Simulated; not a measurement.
System: HgI₂ (P4₂/nmc, No. 137). Method: r²SCAN0 (PAW).

The run printed, among other lines:

```
WARN output.stress: scf.exx.energy_threshold = 1e-6 eV is looser than the 6e-8 eV advised for a stress under a hybrid functional (1e-8 eV for each atom of the …
Crystal: 6 atoms, lattice volume = 239.837 Å³
Basis set: ecut = 520 eV, 6467 PW (Γ), exchange–correlation on 108×108×288 points (27 copies of the dense FFT grid, shifted against one another)
Bands: 65, of which v1, the nominal top of the filled ones, is band 54 counted from 1 (53 counted from 0)
Symmetry: 16 space group operations
Space group: P42/nmc (ITA 137), of the structure as read, at distance tolerance 6.2e-5 Å
k-points: 20 of 72
Initial density: superposition of atomic densities (chi_scale 0.1, normalization cell, long waves kept (reshape's long-wave potential 0.09 eV rms))
Functional: x = r2scan, c = r2scan; τ floored in thin density (d = 2e-4 eV/Å³), warm-up for x = 0.75 r2scan + 0.25 exact, c = r2scan; τ floored in thin density (d = 2e-4 eV/Å³)
SCF iter   1: F=—  HF=-57775.641557 eV  |F-HF|=—  |Δ(HF+E_count)|=         —  Δρ=3.74e-2  dr2=6.43e0  dr2_τ=7.93e-2
SCF iter   2: F=—  HF=-57774.346743 eV  |F-HF|=—  |Δ(HF+E_count)|=    1.29e0  Δρ=1.87e-2  dr2=2.01e0  dr2_τ=2.56e-1
  ...
Crystal: 6 atoms, lattice volume = 239.837 Å³
Initial density: handed on by an earlier stage of this run
Functional: x = 0.75 r2scan + 0.25 exact, c = r2scan; τ floored in thin density (d = 2e-4 eV/Å³)
Crystal: 6 atoms, lattice volume = 239.837 Å³
SCF iter   5: F=—  HF=-57769.138197 eV  |F-HF|=—  |Δ(HF+E_count)|=   2.64e-8  Δρ=8.27e-7  dr2=2.02e-9  dr2_τ=2.65e-11
SCF 3 converged in 6 iterations: F = -57769.138197 eV  dr2 = 2.37e-10
Crystal: 6 atoms, lattice volume = 239.837 Å³
SCF iter   1: F=—  HF=-57769.138197 eV  |F-HF|=—  |Δ(HF+E_count)|=         —  Δρ=1.47e-6  dr2=1.51e-9  dr2_τ=1.15e-9
SCF 4 converged in 2 iterations: F = -57769.138197 eV  dr2 = 1.98e-10
Free energy (F): -57769.138197 eV
Internal energy: -57769.138197 eV  (E = F + TS)
E sigma→0 (E₀):  -57769.138197 eV
Fermi energy:    5.913265 eV
--- Forces (eV/Å), atoms counted from 1 ---
  atom   1  Hg     0.00000000     0.00000000    -0.00000000
  atom   2  Hg    -0.00000000     0.00000000    -0.00000000
  atom   3  I     -0.00000000     0.00000000    -0.08902121
  atom   4  I      0.00000000     0.00000000    -0.08902121
  atom   5  I      0.00000000     0.00000000     0.08902121
  atom   6  I      0.00000000     0.00000000     0.08902121
--- Stress (GPa, compression-positive) ---
        0.496279       0.000000       0.000000
        0.000000       0.496279       0.000000
        0.000000       0.000000       0.460917
  P = ⅓ Tr σ = 0.4845 GPa (4.845 kbar)
```

Write an input file that could have produced this run (the log leaves some choices open).

This is not unique; one that fits is 
Input:
```yaml
crystal:
  lattice:
    - [4.3992657173, 0.0, 0.0]
    - [0.0, 4.3992657173, 0.0]
    - [0.0, 0.0, 12.3924035706]
  atoms:
    - { symbol: Hg, position: [0.0, 0.0, 0.5] }
    - { symbol: Hg, position: [0.5, 0.5, 0.0] }
    - { symbol: I, position: [0.5, 0.0, 0.140940847] }
    - { symbol: I, position: [0.5, 0.0, 0.640940847] }
    - { symbol: I, position: [0.0, 0.5, 0.359059153] }
    - { symbol: I, position: [0.0, 0.5, 0.859059153] }
basis:
  ecutwfc: 520
  ecutrho_ratio: 4
  xc_grid: 3
kpoints:
  mp_grid: { grid: [6, 6, 2] }
hamiltonian:
  xc: r2scan0
  dispersion: none
  pseudopotentials: { paw: { folder: ./paw }, kind: paw }
scf:
  occupations: { method: fermi_dirac, width: 0.01 }
  convergence: { dr2_threshold: 0.0000000006 }
output:
  forces: true
  stress: true
  eigenvalues: true
```

The PAW data were made under PBE.

Note: cell and atoms aren't relaxed at this level (largest force component 0.09 eV/Å, pressure 0.5 GPa).

It cost around 14 core-minutes (rough) of CPU time.

The program is a first-principles code.
